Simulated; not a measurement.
Job for the program: R-r2SCAN/def2-TZVPPD on CH2O (SMILES C=O) with ghost functions, monomers drawn apart or pushed together. Files ending in .json are basis or fitting sets from the Basis Set Exchange.

Input:
```yaml
crystal:
  periodic: [false, false, false]
  atoms:
    - {symbol: C, position_ang: [0.35369503, 0.06697859, -0.32921508]}
    - {symbol: O, position_ang: [1.08376514, -0.66806895, 0.27787216]}
    - {symbol: H, position_ang: [0.20414094, -0.03381530, -1.42102299]}
    - {symbol: H, position_ang: [-0.20388032, 0.87851390, 0.17369570]}
basis:
  gaussian:
    orbitals: def2-TZVPPD.json
    ghost_atoms:
      - {symbol: Se, position_ang: [0.84378335, 0.59649960, 2.89403267]}
      - {symbol: H, position_ang: [0.40348602, -0.80308906, 2.87477669]}
      - {symbol: H, position_ang: [0.19743140, 0.83194940, 4.19589423]}
hamiltonian:
  xc: {name: r2SCAN}
scf: {lower_state_search: off}
```

It printed:

```
WARN dft: RAYON_NUM_THREADS=1 ignored (pool sized by the plan → 1); use --threads N
Functional definition: r2SCAN
these checks for a lower state are left out or cut short: stability, starts, cluster_reference, orbital_swaps, neighbouring_geometries, increment
integrals: 0.11 GiB planned
995 factors; their error is unknown
mean field: 0.79 GiB planned
mean field evaluation 1: about -3112.0078 eV, gradient 4.3e1 eV
mean field evaluation 2: about -3102.8779 eV, gradient 8.1e1 eV
mean field evaluation 4: about -3115.3502 eV, gradient 2.6e0 eV
mean field evaluation 8: about -3115.3527 eV, gradient 5.7e-2 eV
mean field evaluation 16: about -3115.3527 eV, gradient 3.8e-6 eV
mean field -3115.35266500 eV, -114.4870987767 hartree, gradient 3.8e-6 eV, S^2 0.000000; 0 other end points of the search recorded, 0 dependent functions left out
reference -3115.35267795 eV, -114.4870992529 hartree; 8, 8 occupied and 194, 194 virtual orbitals, 995 factors
Total energy: -3115.35267795 eV, -114.4870992529 hartree
Checks for a lower state left out: stability, starts, cluster_reference, orbital_swaps, neighbouring_geometries, increment
```

The calculation finished and met its thresholds.

Cost: about 4 core-seconds (a rough figure).
